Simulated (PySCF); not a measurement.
**Relatives of 1-propanol: proton affinities (298 K, kJ/mol) at the best site tried**

Computed at ωB97X-D3(BJ)/def2-TZVP // PBE0-D3(BJ)/def2-SVP with PySCF (density fitting, grid level 2). Enthalpies at 298.15 K use unscaled PBE0-D3(BJ)/def2-SVP harmonic frequencies.

Starting point: 1-propanol, `CCCO` (C3H8O), 791 (`CCC[OH2+]`).

```
                        molecule  value  change  site or products
            ethanol, CCO (C2H6O)    785      -6          CC[OH2+]
  ethylene glycol, OCCO (C2H6O2)    811      19         OCC[OH2+]
    1-propanethiol, CCCS (C3H8S)    812      21         CCC[SH2+]
1-methoxypropane, CCCOC (C4H10O)    823      31         CCC[OH+]C
                  COCCO (C3H8O2)    833      41         C[OH+]CCO
```

Gas phase, one low conformer a species, no spin-orbit coupling; the best conformer of a species may have been missed, which can turn small differences round.

**Question.** How does the value change on going from the starting point to 1-butanol, `CCCCO` (C4H10O)?

**Answer.** It rises by 5 to 796 (`CCCC[OH2+]`).

Differences come from unrounded values, so a last digit can differ from that of the printed terms.

Run times: 7 timed runs behind this (inputs of 9 to 15 atoms) took 2.9 to 13 min of wall time each (median 4.7 min), on one thread of various Arm Neoverse and Intel Xeon processors. The hosts were shared, so the times are rough.
